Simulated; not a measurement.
We consider antiferromagnetic bcc Cr, described by PBE0 (plane waves, PAW).

Settings: plane-wave cutoff 460 eV, 10×10×10 k mesh, Fermi–Dirac smearing 0.05 eV, spin-polarised with opposed moments, scalar-relativistic PAW data made under PBE.

The cell is scaled about its equilibrium volume:

```
V (Å³/atom)  P (GPa)  direct gap at Γ (eV)  smallest gap on the k mesh (eV)
-----------  -------  --------------------  -------------------------------
13.409          5.89                 6.305                            0.522
13.762          2.73                 6.324                            0.472
14.166         -0.37                 6.345                            0.410
14.467         -2.35                 6.360                            0.360
14.820         -4.37                 6.377                            0.291
```

The fundamental gap (0.42 eV at the equilibrium volume, on the SCF mesh) lies elsewhere than Γ–Γ. Real chromium is a metal: the gap belongs to the large-moment state that PBE0 gives here, and may be smaller between the mesh points.

Note: the cell is over a tenth larger than the published one: PBE0 gives moments of about 3 μB per atom, far above the measured ones, and such large moments go with a swollen lattice; the commensurate order stands in for chromium's spin-density wave, and the size of the moments varies much between levels; the collinear magnetic order is the start's and need not be the measured one.
